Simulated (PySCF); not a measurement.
Order these species by their calculated properties.

All species are isolated and taken at one optimised geometry (atoms past krypton carry core potentials, spin–orbit coupling is left out). Electronic properties by PySCF.

Dipoles, sizes and rotational constants follow the conformer. The torsions of the flexible species, by atom-mapped SMILES:
- `[CH3:1][B:2]([CH3:3])[CH2:4][CH2:5][SH:6]`: C1–B2–C4–C5 -177°, B2–C4–C5–S6 -174°, H–S6–C5–C4 -60°
- `[F:1][C:2]([F:3])([F:4])[O:5][C:6]1=[CH:7][O:8][CH2:9][CH2:10]1`: F1–C2–O5–C6 179°, C2–O5–C6–C7 10°
- `[H]/[N:1]=[CH:2]/[c:3]1[cH:4][cH:5][c:6]([NH2:7])[cH:8][cH:9]1`: N1–C2–C3–C4 0°, H–N7–C6–C5 -19°, H–N7–C6–C5 -163°
- `[F:1][C:2]([F:3])([F:4])[C:5]([F:6])([F:7])[CH:8]1[CH2:9][CH2:10]1`: F1–C2–C5–F6 179°, C2–C5–C8–C9 85°
- `[CH3:1][S:2][c:3]1[cH:4][s:5][c:6]2[cH:7][cH:8][nH:9][c:10]12`: C1–S2–C3–C4 -6°

Question: Rank by static isotropic polarisability, highest first (CAM-B3LYP/def2-SVPD at PBE0-D3(BJ)/def2-SVP geometries).
A. `FC(F)(F)OC1=COCC1`
B. `C1c2c(Cc3ccccc13)cccc2`
C. `[H]/N=C/C1=CC=C(N)C=C1`
D. `[CH3][Au]<-[C-]#[O+]`
E. `CB(C)CCS`
F. `C[Si](Br)(Br)Br`

Answer: B (154.9 au), C (105.0 au), F (100.4 au), E (85.9 au), A (66.4 au), D (60.2 au).

Q: By how much do the two ends of that ranking differ?

A: By 94.7 au, between `c1ccc2c(c1)Cc1ccccc1C2` and `[CH3][Au]<-[C-]#[O+]`.

Question: Rank by dipole moment, lowest first (CAM-B3LYP/def2-SVPD at PBE0-D3(BJ)/def2-SVP geometries).
A. `[H]/N=C/C1=CC=C(N)C=C1`
B. `Br[Si](Br)(C)Br`
C. `FC(F)(F)C(F)(C1CC1)F`
D. `FC(F)(F)OC1=COCC1`

Answer: B (1.92 D), D (2.26 D), C (2.72 D), A (3.23 D).

Q: Give the two extremes of that set in atomic units.

A: `C[Si](Br)(Br)Br`: 0.76 au; `[H]/N=C/c1ccc(N)cc1`: 1.27 au.

Question: Rank by lowest singlet excitation, lowest first (TDDFT CAM-B3LYP/def2-SVPD at PBE0-D3(BJ)/def2-SVP geometries).
A. `C1=CC=C2CC3=CC=CC=C3CC2=C1`
B. `FC(F)(F)C(F)(F)C1CC1`
C. `[CH3][Au]<-[C-]#[O+]`
D. `C[Si](Br)(Br)Br`
E. `FC(F)(F)OC1=COCC1`
F. `c1ccc2nsnc2c1`
G. `[H]/N=C/c1ccc(N)cc1`

Answer: F (4.16 eV), C (4.55 eV), G (4.67 eV), A (5.35 eV), E (5.84 eV), D (6.24 eV), B (8.73 eV).

Q: Give the two extremes of that set as wavelengths.

A: `c1ccc2nsnc2c1`: 298 nm; `FC(F)(F)C(F)(F)C1CC1`: 142 nm.

Question: Rank by vertical ionisation energy, lowest first (ΔSCF CAM-B3LYP/def2-SVPD at PBE0-D3(BJ)/def2-SVP geometries).
A. `[CH3][Au]<-[C-]#[O+]`
B. `C1=CC2=NSN=C2C=C1`
C. `FC(F)(F)C(F)(F)C1CC1`
D. `FC(F)(F)OC1=COCC1`

Answer: D (8.47 eV), B (9.00 eV), A (9.52 eV), C (11.58 eV).

Question: Rank by electronic spatial extent ⟨r²⟩ about the centre of nuclear charge, lowest first (CAM-B3LYP/def2-SVPD at PBE0-D3(BJ)/def2-SVP geometries).
A. `FC(F)(F)OC1=COCC1`
B. `c1ccc2nsnc2c1`
C. `c1cc(N)ccc1/C=N/[H]`
D. `FC(F)(F)C(F)(F)C1CC1`
E. `CB(C)CCS`

Answer: B (1165 bohr²), E (1220 bohr²), D (1237 bohr²), C (1337 bohr²), A (1500 bohr²).

Q: Give the two extremes of that set in Å².

A: `c1ccc2nsnc2c1`: 326 Å²; `FC(F)(F)OC1=COCC1`: 420 Å².

Question: Rank by smallest rotational constant, lowest first (PBE0-D3(BJ)/def2-SVP).
A. `CSc1csc2cc[nH]c12`
B. `[CH3][Au]<-[C-]#[O+]`
C. `FC(F)(F)OC1=COCC1`
D. `FC(F)(F)C(F)(F)C1CC1`
E. `C(/c1ccc(cc1)N)=N\[H]`
F. `c1ccc2nsnc2c1`

Answer: A (0.549 GHz), C (0.732 GHz), E (0.835 GHz), F (0.937 GHz), D (1.005 GHz), B (1.926 GHz).

Q: By how much do the two ends of that ranking differ?

A: By 1.377 GHz, between `[CH3][Au]<-[C-]#[O+]` and `CSc1csc2cc[nH]c12`.

Wall times: PBE0-D3(BJ)/def2-SVP geometry optimisation (6 runs, 7 to 17 atoms), 24 s to 2.2 min each; TDDFT CAM-B3LYP/def2-SVPD (8 runs, 7 to 26 atoms), 22 s to 5.1 min each. They ran on one thread of Arm Neoverse V1 or Intel Xeon at 2.5 GHz (where recorded). Each time covers all that its run computed. Some hosts were shared with other jobs.
